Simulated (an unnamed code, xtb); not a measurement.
Breaking the P1–H2 bond in PH3 (SMILES P) (multiplicity 1 held, fragments rigid). Energies count from the point at 1.419 Å.
Geometry at that point (charge 0, multiplicity 1):
```xyz
4

P     -0.0010     0.0001     0.1282
H     -0.4809     1.0879    -0.6459
H      1.1907    -0.1237    -0.6315
H     -0.6944    -0.9657    -0.6460
```

R- and RO- levels are restricted; in cc, def2 and unpolarised 6-31G sets they are followed outwards from rest. Curves can end on different states.

Cores are frozen in the correlated methods.

Programs: unnamed code (Gaussian basis) for Hartree–Fock, density functionals and correlated methods; xtb for the GFN methods.  The GFN methods have no spin term and hold the electronic entropy of 300 K.

Q: One of these levels gives 126.04 kcal/mol for the energy at R = 4.540 Å. Which?
A. R-B3LYP/cc-pV(T+d)Z
B. R-CCSD(T)/cc-pV(T+d)Z
C. GFN2-xTB
D. R-wB97X-V/cc-pV(T+d)Z

A: A, R-B3LYP/cc-pV(T+d)Z. The others give 96.97 (GFN2-xTB), 157.40 (R-wB97X-V/cc-pV(T+d)Z), 73.97 (R-CCSD(T)/cc-pV(T+d)Z). This far out on a bond-breaking curve restricted coupled cluster ends too high or turns over, so the R-CCSD(T) value shows a failure of the method and is not the bond's true energy.

Doubts at one or more of the structures used: a restricted determinant that unrestricted orbitals would lower (R-B3LYP/cc-pV(T+d)Z, R-wB97X-V/cc-pV(T+d)Z, R-CCSD(T)/cc-pV(T+d)Z); other coupled-cluster roots lie near (R-CCSD(T)/cc-pV(T+d)Z); T1 above 0.05 (R-CCSD(T)/cc-pV(T+d)Z).

The unnamed code is a quantum-chemistry and plane-wave program.
